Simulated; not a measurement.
One elementary step

Start structure (C$_{2}$H$_{5}$ClF (charge -1), singlet), relaxed at PBE0-D4/def2-TZVPD:

```xyz
9
angstrom
F -0.7610 -1.8325 0.5613
C -0.2688 -0.5091 0.5454
C 0.0882 -0.0960 -0.8498
Cl 0.8438 2.7140 1.1266
H 0.5976 -0.4712 1.2069
H -1.0411 0.1352 0.9672
H 0.8665 -0.7430 -1.2648
H 0.4608 0.9320 -0.7866
H -0.7861 -0.1294 -1.5063
```

The step: [C₂H₅F ([CH3][CH2][F]) + Cl]⁻ → [C₂H₅Cl ([CH3][CH2][Cl]) + F]⁻; bonds formed: C2–Cl4; bonds broken: F1–C2. Basis: def2-TZVPPD and def2-QZVPPD; cores frozen in the correlated methods. Extrapolation: Hartree–Fock as exp(−7.88 √X), correlation as X^−2.97. Energies below are by CCSD(T) at an estimated basis limit (MP2 extrapolated from triple and quadruple zeta, plus CCSD(T) − MP2 in triple zeta).

**Question.** What are the electronic barrier and the energy of the step, from the start structure to the end structure? (Judge from chemistry; the value comes from the calculation.)

**Answer.** Computed: Barrier 32.93 kcal/mol; step energy 27.29 kcal/mol (uphill); reverse barrier, their difference, 5.64 kcal/mol. Barrier and step energy count from the start structure, the reverse barrier from the end structure.

The saddle point: One imaginary mode of 420i cm⁻¹.
| pair | start (Å) | saddle (Å) | end (Å) |
| --- | --- | --- | --- |
| C2–Cl4 | 3.46 | 2.17 | 1.85 |
| F1–C2 | 1.41 | 2.07 | 3.27 |

Zero-point energy (harmonic, PBE0-D4): ZPE is 42.79 kcal/mol at the start and 41.51 kcal/mol at the saddle, so the barrier goes from 32.93 to 31.65 kcal/mol.

The T1 diagnostic stays at or below 0.018.

Labels in which every atom is bracketed show which atoms are joined, not bond orders.

For scale, one of the runs: CCSD(T)/def2-TZVPPD, 250 basis functions, launched by `dft run in.yaml --threads 4 --pin off --events-out ev --progress --plain --max-ram 9574MiB`. The run took 79 s on 4 CPU threads of a Oxide Virtual Turin-like (shared host), with 5.4 GiB of host memory at its peak.
